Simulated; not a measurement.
Born–Oppenheimer molecular dynamics of CH7N2O (11 atoms, charge 1, multiplicity 1). It starts from a relaxed structure.

Level of theory: UKS B3LYP-D4/STO-3G.

```
ensemble        : NVT, Langevin thermostat
time step       : 0.5 fs
steps asked     : 172
set temperature : 1500 K
friction        : 0.05 /fs
seed            : 522334
```

First frame:

```xyz
11
Properties=species:S:1:pos:R:3
N 0.141 -0.153 -1.851
H -0.786 0.262 -2.131
H 0.063 -1.198 -1.969
H 0.543 0.204 -0.701
H 0.840 0.173 -2.569
N -0.761 -0.204 1.635
C 0.450 0.419 1.437
O 1.061 0.605 0.310
H -1.333 -0.606 0.862
H -1.147 -0.291 2.600
H 0.929 0.790 2.376
```

Question: How far do the bonds stretch over the last three quarters of this one trajectory? (Pairs bonded in most of those frames.)

Answer: 
```
  bond  mean (Å)  spread (Å)  shortest  longest
 N1–H2     1.066       0.035      0.97     1.16
 N1–H3     1.066       0.054      0.95     1.18
 N1–H5     1.067       0.045      0.98     1.17
 N6–C7     1.405       0.044      1.33     1.50
 N6–H9     1.056       0.040      0.96     1.14
N6–H10     1.055       0.048      0.96     1.16
 C7–O8     1.316       0.032      1.25     1.38
C7–H11     1.142       0.079      0.98     1.31
```

Mean temperature of the second half: 1463 K. A run of 0.086 ps of so small a system gives no equilibrium averages. Limits of this set-up: minimal basis, the dipole of an ion depends on the origin.

Time of the run: 16 min on 1 CPU thread of a shared host.
